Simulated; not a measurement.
# Scan of HCP, singlet

Starting geometry (PBE0/def2-TZVP stationary point for this spin, not checked as a minimum):

```yaml
atoms:
  - { symbol: C, position_ang: [0.0000, 0.0000, 0.1524] }
  - { symbol: P, position_ang: [0.0000, 0.0000, -1.3782] }
  - { symbol: H, position_ang: [0.0000, 0.0000, 1.2258] }
```

From there H3 moves along the line of the two atoms named below, all else staying in place; atoms are numbered as listed. Energies are in kJ/mol, counted from the starting geometry at the same level.

Basis 6-31G. Correlated methods freeze the noble-gas cores. R marks a restricted (for open shells ROHF) determinant, U an unrestricted one. Active spaces: valence = (10e, 9o) chosen from the atoms' valence shells.

Unrestricted rows (U) aren't spin-pure: their determinants' ⟨S²⟩ exceeds S(S+1) by up to 1.87, so they mix in states of higher spin, at the starting point too. Runs in a small pair space aren't shown, since their orbitals change along the scan.

Full CI is exact within this basis and frozen core; it isn't the basis-set limit. The frozen core follows each run's orbitals, which can shift R against U totals by a few meV.

| distance C1-H3 (Å) | full CI | unpaired electrons (full CI) | error UHF | error BCCD(T) | error CASSCF (valence space) | error NEVPT4(SD) (valence space) | error MRCISD (valence space) | error MRCISD+Q (valence space) |
| --- | --- | --- | --- | --- | --- | --- | --- | --- |
| 0.861 | 138.4 | 0.16 | -15.5 | 0.2 | 0.8 | 0.2 | -0.1 | -0.1 |
| 0.954 | 37.5 | 0.16 | -9.0 | 0.1 | 0.7 | 0.1 | 0.0 | 0.0 |
| 1.073 | 0.0 | 0.16 | 0.0 | 0.0 | 0.0 | 0.0 | 0.0 | 0.0 |
| 1.193 | 18.2 | 0.17 | 9.8 | -0.1 | -1.0 | -0.1 | 0.0 | 0.0 |
| 1.297 | 56.2 | 0.18 | 19.0 | -0.2 | -1.8 | -0.2 | 0.0 | 0.1 |
| 1.476 | 139.0 | 0.20 | 34.6 | -0.3 | -2.9 | -0.3 | 0.0 | 0.1 |
| 1.722 | 250.4 | 0.29 | 36.4 | -0.6 | -3.6 | -0.3 | 0.0 | 0.1 |
| 1.937 | 329.0 | 0.46 | 10.1 | -1.3 | -3.5 | -0.3 | 0.0 | 0.0 |
| 2.313 | 416.5 | 1.04 | -42.0 | -5.8* | -3.0 | -0.3 | 0.0 | 0.0 |
| 2.878 | 464.2 | 1.89 | -78.1 | -23.7* | -3.0 | -0.2 | -0.1 | -0.1 |
| 3.582 | 474.9 | 2.19 | -86.9 | -48.9* | -3.3 | -0.3 | -0.1 | -0.1 |

An asterisk marks runs whose energy the program itself flagged as in doubt.

Unpaired electrons are Σ n²(2−n)² over natural occupations. Errors are those of relative energies. In total energy the starting point itself misses full CI by: UHF 462.3, BCCD(T) 4.2, CASSCF (valence space) 113.3, NEVPT4(SD) (valence space) 4.6, MRCISD (valence space) 3.9, MRCISD+Q (valence space) 1.3 kJ/mol.

Spread of the error over the points with a reference, to 3.582 Å (largest less smallest): MRCISD (valence space) 0.2, MRCISD+Q (valence space) 0.2, NEVPT4(SD) (valence space) 0.5, CASSCF (valence space) 4.4, BCCD(T) 49.2, UHF 123.2 kJ/mol.

Going outwards, the relative energy of UHF first misses by more than 4.2 kJ/mol (1 kcal/mol) at 1.193 Å.

Going outwards, the relative energy of BCCD(T) first misses by more than 4.2 kJ/mol (1 kcal/mol) at 2.313 Å.

BCCD(T) turns over: its perturbative term grows as the gap closes, and it ends 48.9 kJ/mol too low at 3.582 Å. MRCISD+Q (valence space) stays parallel to the reference within 0.2 kJ/mol over the points shown.

Timing: 274 timed runs behind this (inputs of 3 atoms) needed 0.24 s to 2.4 min of wall time each (median 1.2 s), on one thread of Arm Neoverse V1. Of these: BCCD(T)/6-31G (11 runs), 0.36 to 1.2 s each; PBE/6-31G (11 runs), 0.54 to 2 s each; PBE0/6-31G (22 runs), 0.36 to 2 s each. Launch command: `dft run in.yaml --threads 1 --pin off --events-out ev --progress --plain --max-ram 2393MiB`. Each time covers all that its run computed. The hosts were shared with other jobs. The program was a development build.
